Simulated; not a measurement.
Results of PBE-D3(BJ) (PAW) for chalcopyrite AgAlS2.

Numerical settings: plane-wave cutoff 520 eV, 8×8×8 k mesh, Fermi–Dirac smearing 0.01 eV, no spin polarisation, scalar-relativistic PAW data made under PBE.

Computed at the level's own relaxed cell.

Question: What does this level give for the lattice constant a and lattice parameter c?

Answer: 
- lattice constant a: 5.680 Å
- lattice parameter c: 10.326 Å

The computed numbers hold no vibrational or temperature effects.

The program is a code for electronic structure.
